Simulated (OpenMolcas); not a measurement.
# A workflow on CH (SMILES [CH])

Aim: a single-point energy (ROHF/6-31G**), then a single-point energy (CASSCF(3,3)/6-31G**), then the energy (CASPT2(3,3)/6-31G**), then a single-point energy (SC-NEVPT2(3,3)/6-31G**), then a single-point energy (MRCI(3,3)/6-31G**) of CH. 

Program for the calculation: OpenMolcas 26.06.

2 further runs of the same task are left out: 2 set aside as unsound or not needed.

## (1) The molecule

CH: 2 atoms, total charge 0, spin state doublet. As SMILES, `[CH]`. The C1–H2 distance was set to 2.229 Å, away from the relaxed value.

## (2) The energy at ROHF/6-31G(d,p) (spherical functions) (run 1)

File mol.xyz:

```xyz
2

C      0.000000     0.000000    -1.114360
H      0.000000     0.000000     1.114340
```

File step1.inp:

```
&gateway
baslib = $CurrDir
coord = mol.xyz
basis = 6-31Gss
group = NoSym
&seward
&scf
uhf
spin = 2
scramble = 0.25
prorbitals = 1 1
&rasscf
fileorb = $Project.UnaOrb
spin = 2
nactel = 1 0 0
inactive = 3
ras2 = 1
outorbitals = Canonical
orblisting = Nothing
```

The basis set 6-31G** is read from a file made from the Basis Set Exchange's data (not shown).

Started as:

```console
export MOLCAS_MEM=1860
pymolcas step1.inp > step1.log
```

Output, cut to the lines that bear on the results:

```text
--- Start Module: gateway ---
[...]
--- Stop Module: gateway /rc=_RC_ALL_IS_WELL_ ---
[...]
      Basis functions           19
[...]
--- Start Module: scf ---
[...]
       Convergence after  32 Iterations
[...]
::    Total SCF energy                                -38.1068008776
[...]
      Total spin, S                                     0.5049567630
[...]
--- Stop Module: scf /rc=_RC_ALL_IS_WELL_ ---
[...]
--- Start Module: rasscf ---
[...]
      Number of active orbitals                  1
[...]
      Spin quantum number                      0.5
[...]
      Active orbitals                            1
[...]
      Number of CSFs                             1
[...]
      Number of root(s) required                 1
[...]
      Convergence after  7 iterations
[...]
      printout of CI-coefficients larger than  0.05 for root  1
      energy=     -38.103581
      conf/sym  1     Coeff  Weight
             1  u   1.00000 1.00000
      Natural orbitals and occupation numbers for root  1
      sym 1:   1.000000
      ************************************************************************************************************************
      *                                                    Final results                                                     *
[...]
::    RASSCF root number  1 Total energy:    -38.10358076
[...]
      Total electronic charge=    7.000000
      Total            charge=   -0.000000
[...]
      Dipole Moment (debye):
      Origin of the operator (angstrom)=    0.0000    0.0000   -0.9417
                   X= -4.4091E-06               Y=  4.6566E-06               Z= -1.2093E+00           Total=  1.2093E+00
      Quadrupole Moment (debye*angstrom):
[...]
--- Stop Module: rasscf /rc=_RC_ALL_IS_WELL_ ---
[...]
```

Wall time 2.7 s (1 thread of Arm Neoverse V1, shared host); peak memory 0.37 GiB.

## (3) A single-point energy at CASSCF(3,3)/6-31G(d,p) (spherical functions) (run 2)

mol.xyz is that of step 2.

File step2.inp:

```
* CH CASSCF
>>> EXPORT MOLCAS_PRINT=2

&GATEWAY
 BasLib = $CurrDir
 Coord = mol.xyz
 Basis = 6-31Gss
 Group = NoSym

&SEWARD

&RASSCF
 FileOrb = $CurrDir/step1.RasOrb
 Spin = 2
 Nactel = 3 0 0
 Inactive = 2
 Ras2 = 3
 OrbListing = Nothing
 OrbAppear = Compact
```

The basis set 6-31G** is read from a file made from the Basis Set Exchange's data (not shown).

Started as:

```console
export MOLCAS_MEM=1860
pymolcas step2.inp > step2.log
```

Output, cut to the lines that bear on the results:

```text
--- Start Module: gateway ---
[...]
--- Stop Module: gateway /rc=_RC_ALL_IS_WELL_ ---
--- Start Module: seward ---
[...]
      Basis functions           19
--- Stop Module: seward /rc=_RC_ALL_IS_WELL_ ---
--- Start Module: rasscf ---
[...]
      Number of active orbitals                  3
[...]
      Spin quantum number                      0.5
[...]
      Active orbitals                            3
[...]
      Number of CSFs                             8
[...]
      Number of root(s) required                 1
[...]
      Convergence after 24 iterations
[...]
      printout of CI-coefficients larger than  0.05 for root  1
      energy=     -38.124319
      conf/sym  111     Coeff  Weight
             1  2u0  -0.98664 0.97347
             8  0u2  -0.16289 0.02653
      Natural orbitals and occupation numbers for root  1
      sym 1:   1.946932   1.000000   0.053068
      ************************************************************************************************************************
      *                                                    Final results                                                     *
[...]
::    RASSCF root number  1 Total energy:    -38.12431851
[...]
      Total electronic charge=    7.000000
      Total            charge=   -0.000000
[...]
      Dipole Moment (debye):
      Origin of the operator (angstrom)=    0.0000    0.0000   -0.9417
                   X=  4.7698E-05               Y= -6.8218E-05               Z= -1.3390E+00           Total=  1.3390E+00
      Quadrupole Moment (debye*angstrom):
[...]
--- Stop Module: rasscf /rc=_RC_ALL_IS_WELL_ ---
[...]
```

Run time: 2 s. Hardware: 1 thread of Arm Neoverse V1, shared host; peak memory 0.37 GiB.

## (4) A single-point energy at CASPT2(3,3)/6-31G(d,p) (spherical functions) (run 3)

mol.xyz is that of step 3.

File step3.inp:

```
&GATEWAY
BasLib=$CurrDir
Coord=mol.xyz
Basis=6-31Gss
Group=NoSym
&SEWARD
&RASSCF
FileOrb=$CurrDir/step2.RasOrb
Spin=2
Nactel=3 0 0
Inactive=2
Ras2=3
OrbListing=Nothing
OrbAppear=Compact
&CASPT2
Imaginary=0.1
Frozen=1
```

The basis set 6-31G** is read from a file made from the Basis Set Exchange's data (not shown).

Started as:

```console
export MOLCAS_MEM=1860
pymolcas step3.inp > step3.log
```

Output, cut to the lines that bear on the results:

```text
--- Start Module: gateway ---
[...]
--- Stop Module: gateway /rc=_RC_ALL_IS_WELL_ ---
[...]
      Basis functions           19
[...]
--- Start Module: rasscf ---
[...]
      Number of active orbitals                  3
[...]
      Spin quantum number                      0.5
[...]
      Active orbitals                            3
[...]
      Number of CSFs                             8
[...]
      Number of root(s) required                 1
[...]
      Convergence after  4 iterations
[...]
      printout of CI-coefficients larger than  0.05 for root  1
      energy=     -38.124319
      conf/sym  111     Coeff  Weight
             1  2u0  -0.98664 0.97347
             8  0u2  -0.16289 0.02653
      Natural orbitals and occupation numbers for root  1
      sym 1:   1.946932   1.000000   0.053068
      ************************************************************************************************************************
      *                                                    Final results                                                     *
[...]
::    RASSCF root number  1 Total energy:    -38.12431851
[...]
      Total electronic charge=    7.000000
      Total            charge=   -0.000000
[...]
      Dipole Moment (debye):
      Origin of the operator (angstrom)=    0.0000    0.0000   -0.9417
                   X=  1.7949E-05               Y= -2.5670E-05               Z= -1.3391E+00           Total=  1.3391E+00
      Quadrupole Moment (debye*angstrom):
[...]
--- Stop Module: rasscf /rc=_RC_ALL_IS_WELL_ ---
--- Start Module: caspt2 ---
[...]
 ###    WARNING: User changed nr of frozen orbitals.                         ###
 ###############################################################################
[...]
      E2 (Variational):          -0.0899870389
      Total energy:             -38.2143055509
[...]
      Reference weight:           0.94086
[...]
::    CASPT2 Root  1     Total energy:    -38.21430555
[...]
--- Stop Module: caspt2 /rc=_RC_ALL_IS_WELL_ ---
[...]
```

It took 1.8 s on 1 thread of Arm Neoverse V1, shared host; peak memory 0.37 GiB.

## (5) A single-point energy at SC-NEVPT2(3,3)/6-31G(d,p) (spherical functions) (run 4)

mol.xyz is that of step 4.

File step4.inp:

```
>>> EXPORT MOLCAS_PRINT=2

&GATEWAY
 BASLIB=$CurrDir
 COORD=mol.xyz
 BASIS=6-31Gss
 GROUP=NoSym

&SEWARD

&RASSCF
 FILEORB=$CurrDir/step2.RasOrb
 SPIN=2
 NACTEL=3 0 0
 INACTIVE=2
 RAS2=3
 ORBLISTING=Nothing
 ORBAPPEAR=Compact

&CASPT2
 SC-NEVPT2
 FROZEN=1
```

The basis set 6-31G** is read from a file made from the Basis Set Exchange's data (not shown).

Started as:

```console
export MOLCAS_MEM=1860
pymolcas step4.inp > step4.log
```

Output, cut to the lines that bear on the results:

```text
--- Start Module: gateway ---
[...]
--- Stop Module: gateway /rc=_RC_ALL_IS_WELL_ ---
[...]
      Basis functions           19
[...]
--- Start Module: rasscf ---
[...]
      Number of active orbitals                  3
[...]
      Spin quantum number                      0.5
[...]
      Active orbitals                            3
[...]
      Number of CSFs                             8
[...]
      Number of root(s) required                 1
[...]
      Convergence after  4 iterations
[...]
      printout of CI-coefficients larger than  0.05 for root  1
      energy=     -38.124319
      conf/sym  111     Coeff  Weight
             1  2u0  -0.98664 0.97347
             8  0u2  -0.16289 0.02653
      Natural orbitals and occupation numbers for root  1
      sym 1:   1.946932   1.000000   0.053068
      ************************************************************************************************************************
      *                                                    Final results                                                     *
[...]
::    RASSCF root number  1 Total energy:    -38.12431851
[...]
      Total electronic charge=    7.000000
      Total            charge=   -0.000000
[...]
      Dipole Moment (debye):
      Origin of the operator (angstrom)=    0.0000    0.0000   -0.9417
                   X=  1.7949E-05               Y= -2.5670E-05               Z= -1.3391E+00           Total=  1.3391E+00
      Quadrupole Moment (debye*angstrom):
[...]
--- Stop Module: rasscf /rc=_RC_ALL_IS_WELL_ ---
--- Start Module: caspt2 ---
[...]
 ###    WARNING: User changed nr of frozen orbitals.                         ###
 ###############################################################################
[...]
      E2 (Variational):          -0.0845151285
[...]
      E2 (Variational):          -0.0843442575
      Total energy:             -38.2086627695
[...]
      Reference weight:           0.94858
[...]
::    SC-NEVPT2 Root  1     Total energy:    -38.20866277
[...]
--- Stop Module: caspt2 /rc=_RC_ALL_IS_WELL_ ---
[...]
```

Run time: 1.8 s. Hardware: 1 thread of Arm Neoverse V1, shared host; peak memory 0.37 GiB.

## (6) The energy at MRCI(3,3)/6-31G(d,p) (spherical functions) (run 5)

mol.xyz is that of step 5.

File step5.input:

```
>>> EXPORT MOLCAS_PRINT=2

&GATEWAY
 BasLib=$CurrDir
 Coord=mol.xyz
 Basis=6-31Gss
 Group=NoSym

&SEWARD

&RASSCF
 FileOrb=$CurrDir/step2.RasOrb
 Spin=2
 Nactel=3 0 0
 Inactive=2
 Ras2=3
 OrbListing=Nothing
 OrbAppear=Compact

&MOTRA
 LumOrb
 Frozen=1

&GUGA
 Electrons=5
 Spin=2
 Inactive=1
 Active=3
 CIAll=1

&MRCI
 SDCI
```

The basis set 6-31G** is read from a file made from the Basis Set Exchange's data (not shown).

Started as:

```console
export MOLCAS_MEM=1860
pymolcas step5.input > step5.log
```

Output, cut to the lines that bear on the results:

```text
--- Start Module: gateway ---
[...]
--- Stop Module: gateway /rc=_RC_ALL_IS_WELL_ ---
[...]
      Basis functions           19
[...]
      Number of active orbitals                  3
[...]
      Spin quantum number                      0.5
[...]
      Active orbitals                            3
[...]
      Number of CSFs                             8
[...]
      Number of root(s) required                 1
[...]
      Convergence after  4 iterations
[...]
      printout of CI-coefficients larger than  0.05 for root  1
      energy=     -38.124319
      conf/sym  111     Coeff  Weight
             1  2u0  -0.98664 0.97347
             8  0u2  -0.16289 0.02653
      Natural orbitals and occupation numbers for root  1
      sym 1:   1.946932   1.000000   0.053068
      ************************************************************************************************************************
      *                                                    Final results                                                     *
[...]
::    RASSCF root number  1 Total energy:    -38.12431851
[...]
      Dipole Moment (debye):
      Origin of the operator (angstrom)=    0.0000    0.0000   -0.9417
                   X=  1.7949E-05               Y= -2.5670E-05               Z= -1.3391E+00           Total=  1.3391E+00
      Quadrupole Moment (debye*angstrom):
[...]
      *** WARNING: Default frozen orbitals is overwritten by user input.
      *** Default values:   1
[...]
--- Start Module: guga ---
[...]
--- Stop Module: guga /rc=_RC_ALL_IS_WELL_ ---
--- Start Module: mrci ---
[...]
       (But an ACPF correction will be computed)
       USE THE DEFAULT ACPF G-VALUE GFAC=  0.40000000000000002
[...]
                      CI ENERGY:   -38.25621632
[...]
                ACPF CORRECTION:    -0.01993296
[...]
      Total electronic charge=    7.000000
      Total            charge=    0.000000
[...]
     ACPF CORRECTION:     -0.01993296
[...]
  CI State   1     Total energy:    -38.25621632     QDav:     -0.03694366     QACPF:     -0.01993296
[...]
--- Stop Module: mrci /rc=_RC_ALL_IS_WELL_ ---
[...]
```

Wall time 1.9 s (1 thread of Arm Neoverse V1, shared host); peak memory 0.37 GiB.

## (7) Outcome

| quantity | value |
| --- | --- |
| run 1, ROHF/6-31G**: total energy | -38.10358 Eh |
| run 1, ROHF/6-31G**: dipole moment | 1.21 D |
| run 2, CASSCF(3,3)/6-31G** | no result (a known fault or a wrong state: its values are left out) |
| run 3, CASPT2(3,3)/6-31G** | no result (a known fault or a wrong state: its values are left out) |
| run 4, SC-NEVPT2(3,3)/6-31G** | no result (a known fault or a wrong state: its values are left out) |
| run 5, MRCI(3,3)/6-31G** | no result (a known fault or a wrong state: its values are left out) |

In words: 4 of the 5 runs ended normally but are set aside, since settings or state are in doubt.
